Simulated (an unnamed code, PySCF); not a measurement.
Molecule: trimethyl amine, C3H9N, charge 0, multiplicity 1. SMILES: CN(C)C
Geometry: optimised at B3LYP-D3(BJ)/def2-TZVP (unnamed code).

B3LYP/STO-3G beside other levels, property by property. Terms: non-relativistic; UHF or UKS for open shells; LANL2DZ all-electron up to Ne; 6-31G* and kin with 6d, 5d where marked; atomisation electronic, to ground-state atoms; valence correlation only; no dispersion term unless named; spin-orbit terms left out. Basis-set limits of correlation are two-point, X^-3; Hartree-Fock from the larger set. The bracket is a focal-point correction in the basis named. First-principles rows: single points at B3LYP-D3(BJ) geometries (unnamed code), with unscaled harmonic terms from B3LYP/6-31G* at its own minima, enthalpies of formation by atomisation with measured atoms.

Measured values: Active Thermochemical Tables 1.112 (ions: stationary electron), as tabulated in the package chemicals; NIST CCCBDB, as tabulated in the package chemicals; they hold spin-orbit and core effects, anharmonicity. Coupled cluster (unnamed code) is a level with limits of its own, used here on species with T1 under 0.025 (0.045 for open shells) and stable references: (a) RI-MP2/CBS(cc-pVTZ,cc-pVQZ)+[CCSD(T)-MP2]/cc-pVDZ; (b) RI-MP2/CBS(cc-pVTZ,cc-pVQZ)+[CCSD(T)-MP2]/cc-pVTZ.

```tsv
property	B3LYP/STO-3G (unnamed code)	BP86/def2-SVP (PySCF)	B3LYP/LANL2DZ (unnamed code)	B3LYP/6-31G* (unnamed code)	to compare with
C-H bond dissociation enthalpy at 298 K, to [CH2]N(C)C + H atom (kcal/mol)	119.8	89.0	88.0	91.7	93.9 coupled cluster (a)
atomisation energy (kcal/mol)	1367.0	1198.4	1126.0	1159.9	1160.7 coupled cluster (b)
enthalpy of formation at 298 K (kcal/mol)	-210.7	-42.1	30.3	-3.7	-5.7 measured
size of the dipole moment (D)	0.90	0.41	1.00	0.56	0.61 measured
C-N bond dissociation enthalpy at 298 K, to C[N]C + [CH3] (CH3) (kcal/mol)	89.1	77.0	68.5	73.0	79.4 coupled cluster (b)
proton affinity at N (heteroatom site), enthalpy at 298 K, to C[NH+](C)C (kcal/mol)	267.0	224.9	232.4	227.8	227.1 coupled cluster (a)
```

As the rows show:
- C-H bond dissociation enthalpy at 298 K, to [CH2]N(C)C + H atom: B3LYP/STO-3G lies 25.9 kcal/mol above coupled cluster.
- atomisation energy: B3LYP/STO-3G lies 206.3 kcal/mol above coupled cluster.
- enthalpy of formation at 298 K: B3LYP/STO-3G lies 205.0 kcal/mol below the measured value.
- size of the dipole moment: B3LYP/STO-3G lies 0.29 D above the measured value.
- C-N bond dissociation enthalpy at 298 K, to C[N]C + [CH3] (CH3): B3LYP/STO-3G lies 9.7 kcal/mol above coupled cluster.
- proton affinity at N (heteroatom site), enthalpy at 298 K, to C[NH+](C)C: B3LYP/STO-3G lies 39.9 kcal/mol above coupled cluster.

The properties are those with a value to compare with, at most eight drawn at random. No case is left out for the size of its miss. Left out are saddle points of the reference geometry, anions that the best level run finds unbound, excited spin states, species near biochemistry, cases with under five habitual levels, runs that failed or whose electronic state is in doubt, and table entries that another table contradicts.
